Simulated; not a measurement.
**Molecular dynamics of CH₅B**

The input (input.yaml):

```yaml
crystal:
  periodic: [false, false, false]
  atoms:
    - { symbol: B, position_ang: [-0.019346, 0.019212, -0.013567] }
    - { symbol: H, position_ang: [0.004406, 0.25003, 1.161822] }
    - { symbol: H, position_ang: [1.000932, -0.315914, -0.54464] }
    - { symbol: C, position_ang: [-1.34856, 0.065436, -0.804173] }
    - { symbol: H, position_ang: [-1.743522, -0.960653, -0.687413] }
    - { symbol: H, position_ang: [-2.11762, 0.721703, -0.392449] }
    - { symbol: H, position_ang: [-1.25089, 0.220187, -1.880279] }
basis:
  gaussian: { orbitals: def2-TZVP }
hamiltonian:
  xc: r2scan
md:
  timestep: 0.5
  n_steps: 150
  ensemble: nve
  temperature: 400.0
  initial_velocities: maxwell_boltzmann
  seed: 130918
  masses: [{ species: H, mass: 2.014 }]
```

Command:

```bash
$ dft run input.yaml --threads 2 --pin off --max-ram 3072MiB --backend cpu --events-out ev --progress --plain --runs-dir out
```

It starts from a relaxed structure.

Output, in part (one step line in 3, the closing report, with atoms numbered from 0):

```
md step     0: t =     0.00 fs  T =   400.0 K  F+E_penalty+E_count = -1793.51268609 eV  E_kin = 0.258520 eV  conserved = -1793.25416610 eV  (25 SCF iters)
md step     3: t =     1.50 fs  T =   348.8 K  F+E_penalty+E_count = -1793.47931189 eV  E_kin = 0.225424 eV  conserved = -1793.25388802 eV  (30 SCF iters)
md step     6: t =     3.00 fs  T =   246.1 K  F+E_penalty+E_count = -1793.41248293 eV  E_kin = 0.159023 eV  conserved = -1793.25345954 eV  (30 SCF iters)
md step     9: t =     4.50 fs  T =   178.9 K  F+E_penalty+E_count = -1793.36889834 eV  E_kin = 0.115622 eV  conserved = -1793.25327627 eV  (30 SCF iters)
md step    12: t =     6.00 fs  T =   186.1 K  F+E_penalty+E_count = -1793.37373767 eV  E_kin = 0.120289 eV  conserved = -1793.25344825 eV  (29 SCF iters)
md step    15: t =     7.50 fs  T =   233.0 K  F+E_penalty+E_count = -1793.40435953 eV  E_kin = 0.150564 eV  conserved = -1793.25379533 eV  (29 SCF iters)
md step    18: t =     9.00 fs  T =   251.0 K  F+E_penalty+E_count = -1793.41614729 eV  E_kin = 0.162214 eV  conserved = -1793.25393297 eV  (29 SCF iters)
md step    21: t =    10.50 fs  T =   216.8 K  F+E_penalty+E_count = -1793.39374981 eV  E_kin = 0.140097 eV  conserved = -1793.25365325 eV  (29 SCF iters)
md step    24: t =    12.00 fs  T =   186.9 K  F+E_penalty+E_count = -1793.37410870 eV  E_kin = 0.120762 eV  conserved = -1793.25334644 eV  (29 SCF iters)
md step    27: t =    13.50 fs  T =   220.6 K  F+E_penalty+E_count = -1793.39607044 eV  E_kin = 0.142596 eV  conserved = -1793.25347482 eV  (28 SCF iters)
md step    30: t =    15.00 fs  T =   293.8 K  F+E_penalty+E_count = -1793.44372723 eV  E_kin = 0.189887 eV  conserved = -1793.25384006 eV  (28 SCF iters)
md step    33: t =    16.50 fs  T =   333.7 K  F+E_penalty+E_count = -1793.46962241 eV  E_kin = 0.215650 eV  conserved = -1793.25397250 eV  (28 SCF iters)
md step    36: t =    18.00 fs  T =   310.4 K  F+E_penalty+E_count = -1793.45439016 eV  E_kin = 0.200611 eV  conserved = -1793.25377892 eV  (29 SCF iters)
md step    39: t =    19.50 fs  T =   259.1 K  F+E_penalty+E_count = -1793.42102203 eV  E_kin = 0.167482 eV  conserved = -1793.25354037 eV  (29 SCF iters)
md step    42: t =    21.00 fs  T =   226.9 K  F+E_penalty+E_count = -1793.40017596 eV  E_kin = 0.146675 eV  conserved = -1793.25350094 eV  (30 SCF iters)
md step    45: t =    22.50 fs  T =   222.7 K  F+E_penalty+E_count = -1793.39759146 eV  E_kin = 0.143948 eV  conserved = -1793.25364354 eV  (29 SCF iters)
md step    48: t =    24.00 fs  T =   220.4 K  F+E_penalty+E_count = -1793.39619204 eV  E_kin = 0.142468 eV  conserved = -1793.25372359 eV  (29 SCF iters)
md step    51: t =    25.50 fs  T =   206.9 K  F+E_penalty+E_count = -1793.38728755 eV  E_kin = 0.133696 eV  conserved = -1793.25359165 eV  (28 SCF iters)
md step    54: t =    27.00 fs  T =   206.4 K  F+E_penalty+E_count = -1793.38692181 eV  E_kin = 0.133400 eV  conserved = -1793.25352221 eV  (29 SCF iters)
md step    57: t =    28.50 fs  T =   231.7 K  F+E_penalty+E_count = -1793.40346794 eV  E_kin = 0.149780 eV  conserved = -1793.25368828 eV  (29 SCF iters)
md step    60: t =    30.00 fs  T =   255.2 K  F+E_penalty+E_count = -1793.41869074 eV  E_kin = 0.164936 eV  conserved = -1793.25375484 eV  (29 SCF iters)
md step    63: t =    31.50 fs  T =   262.7 K  F+E_penalty+E_count = -1793.42347690 eV  E_kin = 0.169812 eV  conserved = -1793.25366485 eV  (28 SCF iters)
md step    66: t =    33.00 fs  T =   268.3 K  F+E_penalty+E_count = -1793.42705698 eV  E_kin = 0.173419 eV  conserved = -1793.25363751 eV  (29 SCF iters)
md step    69: t =    34.50 fs  T =   278.7 K  F+E_penalty+E_count = -1793.43380140 eV  E_kin = 0.180150 eV  conserved = -1793.25365183 eV  (29 SCF iters)
md step    72: t =    36.00 fs  T =   290.9 K  F+E_penalty+E_count = -1793.44170307 eV  E_kin = 0.188017 eV  conserved = -1793.25368620 eV  (29 SCF iters)
md step    75: t =    37.50 fs  T =   294.9 K  F+E_penalty+E_count = -1793.44438497 eV  E_kin = 0.190600 eV  conserved = -1793.25378538 eV  (29 SCF iters)
md step    78: t =    39.00 fs  T =   270.9 K  F+E_penalty+E_count = -1793.42891436 eV  E_kin = 0.175093 eV  conserved = -1793.25382106 eV  (29 SCF iters)
md step    81: t =    40.50 fs  T =   216.3 K  F+E_penalty+E_count = -1793.39339534 eV  E_kin = 0.139792 eV  conserved = -1793.25360369 eV  (29 SCF iters)
md step    84: t =    42.00 fs  T =   176.6 K  F+E_penalty+E_count = -1793.36746295 eV  E_kin = 0.114129 eV  conserved = -1793.25333369 eV  (29 SCF iters)
md step    87: t =    43.50 fs  T =   201.7 K  F+E_penalty+E_count = -1793.38385492 eV  E_kin = 0.130376 eV  conserved = -1793.25347865 eV  (29 SCF iters)
md step    90: t =    45.00 fs  T =   262.8 K  F+E_penalty+E_count = -1793.42373331 eV  E_kin = 0.169838 eV  conserved = -1793.25389507 eV  (28 SCF iters)
md step    93: t =    46.50 fs  T =   280.7 K  F+E_penalty+E_count = -1793.43537895 eV  E_kin = 0.181399 eV  conserved = -1793.25398014 eV  (29 SCF iters)
md step    96: t =    48.00 fs  T =   237.8 K  F+E_penalty+E_count = -1793.40734558 eV  E_kin = 0.153695 eV  conserved = -1793.25365022 eV  (29 SCF iters)
md step    99: t =    49.50 fs  T =   196.9 K  F+E_penalty+E_count = -1793.38064308 eV  E_kin = 0.127270 eV  conserved = -1793.25337335 eV  (28 SCF iters)
md step   102: t =    51.00 fs  T =   213.8 K  F+E_penalty+E_count = -1793.39159720 eV  E_kin = 0.138162 eV  conserved = -1793.25343520 eV  (28 SCF iters)
md step   105: t =    52.50 fs  T =   276.7 K  F+E_penalty+E_count = -1793.43256716 eV  E_kin = 0.178838 eV  conserved = -1793.25372940 eV  (29 SCF iters)
md step   108: t =    54.00 fs  T =   324.1 K  F+E_penalty+E_count = -1793.46346546 eV  E_kin = 0.209459 eV  conserved = -1793.25400688 eV  (29 SCF iters)
md step   111: t =    55.50 fs  T =   300.3 K  F+E_penalty+E_count = -1793.44806537 eV  E_kin = 0.194105 eV  conserved = -1793.25395991 eV  (28 SCF iters)
md step   114: t =    57.00 fs  T =   218.3 K  F+E_penalty+E_count = -1793.39465986 eV  E_kin = 0.141117 eV  conserved = -1793.25354241 eV  (29 SCF iters)
md step   117: t =    58.50 fs  T =   161.1 K  F+E_penalty+E_count = -1793.35737288 eV  E_kin = 0.104110 eV  conserved = -1793.25326263 eV  (29 SCF iters)
md step   120: t =    60.00 fs  T =   182.6 K  F+E_penalty+E_count = -1793.37149210 eV  E_kin = 0.117985 eV  conserved = -1793.25350698 eV  (29 SCF iters)
md step   123: t =    61.50 fs  T =   236.9 K  F+E_penalty+E_count = -1793.40701763 eV  E_kin = 0.153124 eV  conserved = -1793.25389406 eV  (28 SCF iters)
md step   126: t =    63.00 fs  T =   247.6 K  F+E_penalty+E_count = -1793.41398473 eV  E_kin = 0.160041 eV  conserved = -1793.25394359 eV  (29 SCF iters)
md step   129: t =    64.50 fs  T =   202.3 K  F+E_penalty+E_count = -1793.38443273 eV  E_kin = 0.130759 eV  conserved = -1793.25367345 eV  (29 SCF iters)
md step   132: t =    66.00 fs  T =   154.2 K  F+E_penalty+E_count = -1793.35309623 eV  E_kin = 0.099679 eV  conserved = -1793.25341744 eV  (29 SCF iters)
md step   135: t =    67.50 fs  T =   155.6 K  F+E_penalty+E_count = -1793.35399920 eV  E_kin = 0.100562 eV  conserved = -1793.25343677 eV  (29 SCF iters)
md step   138: t =    69.00 fs  T =   203.7 K  F+E_penalty+E_count = -1793.38537085 eV  E_kin = 0.131683 eV  conserved = -1793.25368820 eV  (29 SCF iters)
md step   141: t =    70.50 fs  T =   248.0 K  F+E_penalty+E_count = -1793.41420287 eV  E_kin = 0.160279 eV  conserved = -1793.25392375 eV  (44 SCF iters)
md step   144: t =    72.00 fs  T =   242.4 K  F+E_penalty+E_count = -1793.41052804 eV  E_kin = 0.156671 eV  conserved = -1793.25385692 eV  (29 SCF iters)
md step   147: t =    73.50 fs  T =   201.2 K  F+E_penalty+E_count = -1793.38358168 eV  E_kin = 0.130042 eV  conserved = -1793.25354013 eV  (29 SCF iters)
md step   150: t =    75.00 fs  T =   183.2 K  F+E_penalty+E_count = -1793.37183990 eV  E_kin = 0.118384 eV  conserved = -1793.25345565 eV  (45 SCF iters)
Total energy: -1793.37185118 eV, -65.9051999396 hartree
Atom 0 at    -0.028739     0.005665     0.012111 Å, force     0.633050     0.201374    -0.414552 eV/Å
Atom 1 at     0.120860    -0.526182     1.104420 Å, force    -0.027744     0.347213    -0.560154 eV/Å
Atom 2 at     0.878281     0.668010    -0.532207 Å, force    -0.494113    -0.608820     0.697663 eV/Å
Atom 3 at    -1.350227    -0.007308    -0.792052 Å, force     0.634212    -0.430831     0.051367 eV/Å
Atom 4 at    -2.188842    -0.558645    -0.436637 Å, force    -0.659266    -0.423372     0.498390 eV/Å
Atom 5 at    -1.592963     1.031683    -0.836416 Å, force    -0.511250     1.251299     0.229535 eV/Å
Atom 6 at    -1.263676    -0.192972    -1.852230 Å, force     0.425111    -0.336864    -0.502248 eV/Å
Dipole moment:    -0.149848     0.020303    -0.093616 e Å
```

The run went to its last step. The conserved energy stayed within 0.13 meV per atom of its start (net change 0.1 meV per atom), so the integration is sound. Over the second half the temperature averaged 0.57 of the 400 K drawn at the start: a run that starts near a minimum puts about half its kinetic energy into the potential. A run of 0.075 ps of so small a system gives no equilibrium averages.

The same pairs are bonded in the first frame and the last. Pairs count as bonded within 1.25 times the sum of covalent radii (0.12 Å more for H–H).

Last frame:

```xyz
7
Properties=species:S:1:pos:R:3
B -0.029 0.006 0.012
H 0.121 -0.526 1.104
H 0.878 0.668 -0.532
C -1.350 -0.007 -0.792
H -2.189 -0.559 -0.437
H -1.593 1.032 -0.836
H -1.264 -0.193 -1.852
```

The run took 2.6 min on 2 threads of Arm Neoverse V2, with other jobs on the host, peak memory 0.13 GiB.
